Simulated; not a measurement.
Input file:

```yaml
crystal:
  periodic: [false, false, false]
  atoms:
    - {symbol: C, position_ang: [0.000000, 0.000000, 0.000000]}
    - {symbol: Li, position_ang: [0.000000, 0.000000, 1.830000]}
basis:
  gaussian: {orbitals: def2-TZVPP}
total_charge: 1
correlation: {method: fci, electrons: all}
```

```sh
$ dft run in.yaml --threads 1 --pin off --events-out ev --progress --plain --max-ram 2393MiB
```

Problem. One thing in this input was set wrong on purpose, beside settings that are merely unusual. What is the gravest fault, and what does the program do?

Solution. Too large for memory. How the run ends: out of memory.
```
643 factors; integrals over basis functions are off by at most 2.1e-7 eV
mean field evaluation 1: about -1220.1783 eV, gradient 1.3e1 eV
mean field evaluation 2: about -1220.1799 eV, gradient 1.3e1 eV
mean field evaluation 4: about -1220.5570 eV, gradient 3.7e-1 eV
mean field evaluation 8: about -1220.5576 eV, gradient 3.0e-4 eV
mean field evaluation 16: about -1219.4976 eV, gradient 2.8e-4 eV
mean field evaluation 32: about -1220.5575 eV, gradient 7.3e-2 eV
mean field -1220.55760523 eV, -44.8546646685 hartree, gradient 1.3e-6 eV, S^2 0.000000; 5 other end points of the search recorded, 0 dependent functions left out; unrestricted orbitals would lower it
unrestricted determinant -1222.01309546 eV, -44.9081529478 hartree, S^2 0.9989
reference -1220.55760523 eV, -44.8546646685 hartree; 4, 4 occupied and 46, 46 virtual orbitals, 643 factors
Error: with vectors over 13261729264 determinants and the model space of their search the run needs 1250.73 GiB of the host's memory, and 2.33 GiB are given
refused for memory
```

A run of the calculation behind this (2 atoms in its input) lasted 0.51 s of wall time on one thread of Arm Neoverse V1. The machine was shared, so the time is rough. The program was a development build.
